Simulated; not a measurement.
System: F2, charge 0, singlet. F2 (molecular fluorine, SMILES FF).
B3LYP-D3(BJ)/def2-TZVP minimum from the program:
```
F
F 1 1.3965
```

Wanted: enthalpy of formation at 298 K (by atomisation, with harmonic B3LYP-D3(BJ) thermal terms and the atoms' measured values of the G2/97 table; no spin-orbit terms), in kcal/mol. Radicals and triplets start from unrestricted determinants; spin-orbit coupling is neglected. CBS(X,Y): correlation extrapolated as X^-3, Hartree-Fock from the larger set (Q,5: extrapolated as (X+1)exp(-9√X)). A bracket is a step between two methods taken in the basis named. Functionals run without relativity, which enters their misses. Double hybrids freeze cores in their MP2 part. 'core' is core correlation in cc-pwCVTZ, 'X2C' scalar relativity in cc-pVTZ-DK, both at CCSD(T). The restricted determinant of F2 (FF, singlet) is unstable towards broken spin symmetry in at least one set run.

Reference: 0.0 kcal/mol by definition, as F2 gas is the standard state of fluorine, so that a miss here reflects the computed atomisation energy; atomic spin-orbit terms, which the calculations lack, would raise the computed values.

Q: How far off this value is PBE/def2-TZVPD, in which direction, and which of these levels come nearer: r2SCAN/def2-TZVPD, B3LYP/def2-TZVPD, PBE0/def2-TZVPD, wB97M-V/def2-TZVPD, B2PLYP/def2-TZVPD, CCSD(T)/CBS(cc-pVQZ,cc-pV5Z) + core + X2C, CCSD(T)/CBS(cc-pVQZ,cc-pV5Z) + [CCSDT(Q) - CCSD(T)]/cc-pVQZ + [CCSDTQ - CCSDT(Q)]/cc-pVDZ + core + X2C?

A: PBE gives -14.0 kcal/mol, 14.0 kcal/mol below it. Errors of the others: r2SCAN/def2-TZVPD -0.2; B3LYP/def2-TZVPD 1.7; PBE0/def2-TZVPD 3.8; wB97M-V/def2-TZVPD 1.2; B2PLYP/def2-TZVPD 3.0; CCSD(T)/CBS(cc-pVQZ,cc-pV5Z) + core + X2C 0.1; CCSD(T)/CBS(cc-pVQZ,cc-pV5Z) + [CCSDT(Q) - CCSD(T)]/cc-pVQZ + [CCSDTQ - CCSDT(Q)]/cc-pVDZ + core + X2C -0.5 kcal/mol. Nearer than PBE: r2SCAN/def2-TZVPD, B3LYP/def2-TZVPD, PBE0/def2-TZVPD, wB97M-V/def2-TZVPD, B2PLYP/def2-TZVPD, CCSD(T)/CBS(cc-pVQZ,cc-pV5Z) + core + X2C, CCSD(T)/CBS(cc-pVQZ,cc-pV5Z) + [CCSDT(Q) - CCSD(T)]/cc-pVQZ + [CCSDTQ - CCSDT(Q)]/cc-pVDZ + core + X2C.
